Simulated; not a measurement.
The input, for the program:

```yaml
crystal:
  periodic: [false, false, false]
  atoms:
    - {symbol: B, position_ang: [0.000000, 0.000000, -1.472133]}
    - {symbol: C, position_ang: [0.000000, 0.000000, -0.102133]}
    - {symbol: Si, position_ang: [0.000000, 0.000000, 1.574267]}
basis:
  gaussian: {orbitals: STO-3G, fitting: {mean_field: def2-universal-jkfit}}
magnetization: {spin_polarized: false, initial_magnetization: 3}
correlation: {active_space: {window: {electrons: 3, orbitals: 4}}}
```

```sh
$ dft run in.yaml --threads 1 --pin off --events-out ev --progress --plain --max-ram 2393MiB
```

The program prints:

```
278 factors; integrals over basis functions are off by at most 7.5e-3 eV
mean field evaluation 1: about -9442.1010 eV, gradient 8.3e0 eV
mean field evaluation 2: about -9443.4673 eV, gradient 7.4e0 eV
mean field evaluation 4: about -9444.1119 eV, gradient 2.1e0 eV
mean field evaluation 8: about -9444.1594 eV, gradient 2.1e-6 eV
mean field evaluation 16: about -9444.6390 eV, gradient 1.4e-6 eV
mean field evaluation 32: about -9441.5200 eV, gradient 1.1e1 eV
mean field evaluation 64: about -9444.1578 eV, gradient 3.6e-1 eV
mean field evaluation 96: about -9444.5430 eV, gradient 9.8e-1 eV
mean field evaluation 128: about -9444.6380 eV, gradient 1.2e-1 eV
mean field -9444.63903200 eV, -347.0840826198 hartree, gradient 1.4e-6 eV, S^2 3.750000; 12 other end points of the search recorded, 0 dependent functions left out
reference -9444.63903200 eV, -347.0840826198 hartree; 14, 11 occupied and 5, 8 virtual orbitals, 278 factors
state -9444.63903200 eV, -347.0840826198 hartree
Total energy: -9444.63903200 eV, -347.0840826198 hartree
```

Ran on 1 thread of Arm Neoverse V1, shared host: 1.4 s wall, 0.07 GiB peak host memory.
